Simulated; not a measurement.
For tetragonal perovskite KNbO3 (high-temperature phase), r²SCAN (PAW) gives:

```
Item                              Value
------------------------------  -------
equilibrium lattice constant a  3.975 Å
lattice parameter c             4.111 Å
band gap                        2.01 eV
```

What does HSE06 (PAW) give for the same quantities?


- lattice constant a: 3.954 Å (falls by 0.5 %)
- lattice parameter c: 4.150 Å (goes up by 0.9 %)
- band gap: 2.96 eV (goes up by 0.95 eV)

Changes are worked out from the printed values.

Unless a cell is named, each level is at its own relaxed cell (r²SCAN 12.99, HSE06 12.98 Å³/atom).

Levels without +SOC have no spin–orbit coupling; where heavier elements are present it shifts gaps, mostly down, and can invert bands. Density-functional gaps are differences of (generalised) Kohn–Sham levels.

Caveats: the relaxation could not lower the start's symmetry, so the cell can be a saddle point above a distorted one (HSE06). The program's density-functional and Hartree–Fock values are scalar-relativistic unless marked +SOC, with PAW data made under PBE.
